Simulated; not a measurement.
# Counterpoise correction, worked out

The pair of CH4O (SMILES CO, atoms 1–6) and CO (SMILES [C-]#[O+], atoms 7–8), both closed shells, in one local arrangement (a lower one may exist), relaxed at PBE0-D4/def2-TZVP:

```
atom    x (Å)    y (Å)    z (Å)
  C1  -0.0110  -0.1949  -1.3139
  O2  -0.3899  -1.0639  -0.2753
  H3  -0.2808  -0.6756  -2.2552
  H4   1.0701  -0.0046  -1.3287
  H5  -0.5328   0.7699  -1.2655
  H6  -0.1689  -0.6468   0.5623
  C7   0.1269   0.6107   2.4636
  O8   0.1862   1.2051   3.4127
```

Computed with an electronic-structure code (basis: def2-TZVPPD); correlated methods freeze the cores.

MP2 total energies in eV:

| system | geometry | basis functions | energy |
| --- | --- | --- | --- |
| pair | pair | all | -6222.39389 |
| CH4O | as in the pair | all (partner as ghosts) | -3143.61031 |
| CO | as in the pair | all (partner as ghosts) | -3078.69980 |
| CH4O | as in the pair | its own | -3143.60462 |
| CO | as in the pair | its own | -3078.68880 |
| CH4O | free (PBE0-D4 minimum) | its own | -3143.60648 |
| CO | free (PBE0-D4 minimum) | its own | -3078.69236 |

Q: Work out the interaction energy with and without the counterpoise correction, the superposition error, and the binding energy from the relaxed fragments.

A: Without correction: -6222.39389 − (-3143.60462) − (-3078.68880) = -0.10047 eV.
With correction (each fragment in the whole basis): -6222.39389 − (-3143.61031) − (-3078.69980) = -0.08378 eV = -1.93 kcal/mol.
The superposition error is the difference, 0.01669 eV, 17 % of the uncorrected value: each fragment borrows its partner's functions.
Deformation from the free shapes: 0.00186 eV for CH4O and 0.00356 eV for CO.
Binding energy from relaxed fragments: -0.08378 + 0.00186 + 0.00356 = -0.07836 eV = -1.81 kcal/mol (electronic, without zero-point energy; negative means bound). For comparison, the corrected interaction energy by CCSD(T) at an estimated basis limit (MP2 extrapolated from triple and quadruple zeta, plus CCSD(T) − MP2 in triple zeta) is -0.084 eV.

T1 diagnostic: at most 0.020.

For scale, one of the runs: CCSD(T)/def2-TZVPPD, 222 basis functions, launched by `dft run in.yaml --threads 4 --pin off --events-out ev --progress --plain --max-ram 9574MiB`. Time: 61 s of wall clock on 4 CPU threads of an Intel Xeon Platinum 8488C; the host was shared. Peak host memory: 3.7 GiB.
